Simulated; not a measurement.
`CC(C)C=O` + `C1CSC1` → `CC1CCS1` + `CCC=O`  (formal exchange of groups at a C–C bond)

Computed with an electronic-structure code on PBE0-D4/def2-TZVP structures; ΔE is electronic, products minus reactants. CCSD(T)/CBS adds triple-zeta CCSD(T) − MP2 to the extrapolated MP2 energy (def2 sets, frozen cores). Functionals use def2-TZVPP. Each species was taken in one conformer, which may not be the lowest.

| level | ΔE (kJ/mol) |
| --- | --- |
| r2SCAN-D4 | -6.9 |
| B2PLYP | -7.3 |
| MP2/def2-QZVPP | -7.2 |
| SCS-MP2/def2-QZVPP | -6.9 |

Q: What does CCSD(T)/CBS give? (Estimate.)

A: Computed: -6.2 kJ/mol. The listed levels differ from it by -0.7, -1.1, -1.0, -0.7 kJ/mol.

Largest T1 diagnostic among the species: 0.013.

CCSD(T)/CBS has its own doubt, a few kJ/mol and more with outer-core shells, so smaller differences from it don't rank the levels.

Wall-clock times of runs on species here: CCSD(T)/def2-TZVPP single point (4 runs), 20 s to 5.7 min each. They ran on 4 threads of various Arm Neoverse and Intel Xeon processors. Shared hosts; development build.
